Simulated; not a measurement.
Isomers

Structures of C$_{4}$H$_{5}$ (charge +1), singlet, relaxed at PBE0-D4/def2-TZVP (vibrations not checked; lower isomers may exist, and structures with a doubtful reference or unclear bonds are left out). Program: an electronic-structure code. Basis: def2-TZVPP. Cores are frozen in the correlated methods. B3LYP uses VWN-RPA correlation.

Problem. Rank them by CCSD(T) energy, lowest first, and give each one's height above the lowest. Links in brackets join atoms within 1.22 times the sum of their covalent radii (1.1 for two metals). (Judge from chemistry; the value comes from the calculation.)
A.
C₄H₅ ([CH][C][CH][CH3]), total charge +1
```
9
angstrom
C 1.4673 0.7312 -1.6251
C 0.7552 0.5669 -0.6537
C -0.0362 0.3999 0.4407
C -0.8810 -0.7430 0.6859
H 2.0957 0.8751 -2.4834
H -0.0207 1.2020 1.1827
H -1.9074 -0.3728 0.8587
H -0.8545 -1.5083 -0.0838
H -0.6183 -1.1511 1.6781
```
B.
C₄H₅ ([CH2][C][CH][CH2]), total charge +1
```
9
angstrom
C -0.4361 0.8138 -1.6157
C 0.0435 0.1228 -0.6623
C 0.5665 -0.6250 0.3550
C 0.0572 -0.4527 1.6071
H -0.0135 1.7876 -1.8710
H -1.2806 0.4490 -2.2038
H 1.3659 -1.3308 0.1472
H -0.7420 0.2578 1.7941
H 0.4390 -1.0226 2.4494
```
C.
C₄H₅ ([CH3][C]1[CH][CH]1), total charge +1
```
9
angstrom
C -0.3531 0.6656 -1.5006
C 0.1244 -0.0796 -0.3502
C 0.7935 -1.1476 0.1818
C 0.2131 -0.2503 1.0042
H -0.4786 1.7218 -1.2631
H -1.3429 0.2620 -1.7552
H 1.3733 -2.0519 0.0540
H 0.2955 0.5188 -2.3640
H -0.0069 0.0822 2.0098
```

Solution. By the calculation: C (0.00 kcal/mol), B (15.69 kcal/mol), A (26.02 kcal/mol). Heights count from the lowest.

Problem. Do PBE-D4, r2SCAN-D4, PBE0-D4, B3LYP-D4, wB97M-V, HF, MP2 give the same order? (A judgement: the text doesn't fix the answer.)

Solution. The calculation gives: All do.

The T1 diagnostic stays at or below 0.019. The restricted Hartree–Fock reference is unstable towards an unrestricted one at one or more of these structures.

For scale, one of the runs: CCSD(T)/def2-TZVPP, 194 basis functions, launched by `dft run in.yaml --threads 2 --pin off --events-out ev --progress --plain --max-ram 4352MiB`. The run took 54 s on 2 CPU threads of an Arm Neoverse V1 (shared host), with 2.3 GiB of host memory at its peak.
